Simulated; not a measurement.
Program: an electronic-structure code.

The input (input.yaml):

```yaml
crystal:
  periodic: [false, false, false]
  atoms:
    - { symbol: H, position_ang: [-0.9875, 0.6992, -1.2092] }
    - { symbol: O, position_ang: [-0.8828, 0.5494, 0.058] }
    - { symbol: C, position_ang: [0.175, -0.1272, 0.2706] }
    - { symbol: C, position_ang: [0.5255, -0.4516, 1.6719] }
    - { symbol: C, position_ang: [-0.1973, -0.0258, 2.6966] }
    - { symbol: "N", position_ang: [0.9387, -0.5272, -0.706] }
    - { symbol: H, position_ang: [0.4112, -0.1345, -1.8784] }
    - { symbol: "N", position_ang: [-0.5942, 0.5168, -2.4752] }
    - { symbol: H, position_ang: [1.4131, -1.0543, 1.8119] }
    - { symbol: H, position_ang: [0.0523, -0.2564, 3.7189] }
    - { symbol: H, position_ang: [-1.077, 0.5732, 2.5233] }
    - { symbol: H, position_ang: [1.7644, -1.0615, -0.4825] }
    - { symbol: H, position_ang: [-1.2069, -0.0556, -3.0329] }
    - { symbol: H, position_ang: [-0.3344, 1.3555, -2.9671] }
magnetization:
  spin_polarized: true
basis:
  gaussian: { orbitals: STO-3G }
hamiltonian:
  xc: pbe0
  dispersion: d4
md:
  timestep: 0.5
  n_steps: 25
  ensemble: nve
  temperature: 600.0
  initial_velocities: maxwell_boltzmann
  seed: 308079
  friction: 0.01
```

Launched with:

```bash
$ dft run input.yaml --threads 1 --pin off --max-ram 2048MiB --backend cpu --events-out ev --progress --plain --runs-dir out
```

Problem. Does this input run?

Solution. The input was rejected before any iteration.

```
Error: invalid value for `md.friction`: only applies to ensemble: nvt_langevin or npt_langevin — drop it or switch ensemble
```

Run time: the PBE0-D4/STO-3G dynamics run behind this (14 atoms in its input) lasted 0.04 s of wall time on one thread of Arm Neoverse N1. The host was shared, and the program was a development build.
